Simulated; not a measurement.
Reaction (hydrogenolysis of a C–O bond): `COC(O)C=N` + H₂ → `COCC=N` + H₂O

Program: an electronic-structure code. Geometries: PBE0-D4/def2-TZVP. ΔE: electronic, gas phase. CCSD(T)/CBS is the MP2 limit (def2-TZVPP, def2-QZVPP) plus CCSD(T) − MP2 in def2-TZVPP, frozen cores. This one scheme is used for every species. DFT in def2-TZVPP. B3LYP here is the variant with VWN-RPA as its local correlation; programs differ in this. One conformer a species, not always the lowest.

(1) Is it downhill or uphill in electronic energy at CCSD(T)/CBS, and by how much? (Best estimate.)

(2) What do these levels give: r2SCAN-D4, PBE0-D4, B3LYP-D4, ωB97X-V, ωB97M-V, B2PLYP, PBE, MP2/def2-TZVPP, SCS-MP2/def2-TZVPP, HF/def2-QZVPP, MP2/def2-QZVPP, SCS-MP2/def2-QZVPP? (An estimate is asked.)

Largest T1 diagnostic among the species: 0.012.

Answers

(1) Computed: Downhill: ΔE = -52.2 kJ/mol.

(2) The calculation gave: r2SCAN-D4 -41.4, PBE0-D4 -46.9, B3LYP-D4 -47.0, ωB97X-V -42.7, ωB97M-V -44.4, B2PLYP -50.0, PBE -46.0, MP2/def2-TZVPP -48.4, SCS-MP2/def2-TZVPP -50.9, HF/def2-QZVPP -61.2, MP2/def2-QZVPP -51.0, SCS-MP2/def2-QZVPP -53.5 kJ/mol.

From PBE to PBE0 (25 % exact exchange), in def2-TZVPP and without D4, ΔE moves by −3.6 kJ/mol. The D4 term adds +5.1 kJ/mol with B3LYP and +2.7 kJ/mol with PBE0; it sums over pairs of atoms, weighted by their polarisabilities, and B3LYP, whose exchange is more repulsive, gets the larger term. In def2-TZVPP, CCSD(T) changes the Hartree–Fock value by +11.7 kJ/mol (the triples alone add +4.5 kJ/mol) and MP2 changes it by +11.7 kJ/mol.

Wall-clock times of runs on species here (2 to 13 atoms): B97M-V/def2-TZVPP single point (2 runs), 0.15 to 0.55 s each on 2 threads; CCSD(T)/def2-TZVPP single point (4 runs), 0.1 s to 3.2 min each on 2 to 4 threads. They ran on Arm Neoverse V1 or Intel Xeon Platinum 8375C (where recorded). Some hosts were shared with other jobs. The program was a development build.
